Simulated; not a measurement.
`FC/N=C/Cl` and `O/C=N/CF` differ in one atom or group.

PBE0-D4/def2-TZVP geometries, multiplicity 1. Each molecule was computed in one conformer, which needn't be the lowest.

| property | `FC/N=C/Cl` |
| --- | --- |
| HOMO–LUMO gap (ωB97M-V/def2-TZVPP) / eV | 12.12 |
| size of the dipole moment (ωB97M-V/def2-TZVPP) / D | 0.99 |
| LUMO energy (B3LYP/def2-TZVPP) / eV | -1.07 |
| LUMO energy (ωB97M-V/def2-TZVPP) / eV | 1.42 |
| size of the dipole moment (PBE/def2-TZVPP) / D | 0.98 |
| ideal-gas entropy at 298 K and 1 bar (rigid rotor, harmonic PBE0-D4/def2-TZVP) / J/(mol·K) | 310 |

**Question.** Give the same properties after the change, and the shifts. (An estimate is asked.)

**Answer.** Computed: 
```tsv
property	`O/C=N/CF`	shift
HOMO–LUMO gap (ωB97M-V/def2-TZVPP) / eV	12.68	0.56
size of the dipole moment (ωB97M-V/def2-TZVPP) / D	1.06	0.07
LUMO energy (B3LYP/def2-TZVPP) / eV	-0.03	1.04
LUMO energy (ωB97M-V/def2-TZVPP) / eV	2.48	1.06
size of the dipole moment (PBE/def2-TZVPP) / D	1.08	0.10
ideal-gas entropy at 298 K and 1 bar (rigid rotor, harmonic PBE0-D4/def2-TZVP) / J/(mol·K)	302	-8
```

With PBE0 the HOMO rises by 0.57 eV and the LUMO rises by 1.09 eV, so the gap widens by about 0.52 eV. PBE moves the HOMO by 0.55 eV and ωB97M-V by 0.49 eV. The zero-point energy changes by 38.8 kJ/mol with +3 modes. Dipoles are sizes alone; their direction can turn.

B3LYP here is the variant with VWN-RPA as its local correlation; programs differ in this.

Positive LUMOs are unbound, so they and the gaps depend on the basis.

Wall-clock times of runs on species here (8 to 9 atoms): PBE0-D4/def2-TZVPP single point (2 runs), 3.2 s each; B97M-V/def2-TZVPP single point (2 runs), 11 to 12 s each; wB97M-V/def2-TZVPP single point (2 runs), 12 to 13 s each; PBE0-D4/def2-TZVP relaxation (2 runs), 29 to 33 s each; PBE0-D4/def2-TZVP vibrational analysis (2 runs), 2.2 min each. They ran on 2 threads of Arm Neoverse V1. The hosts were shared, so the times are rough. The program was a development build.
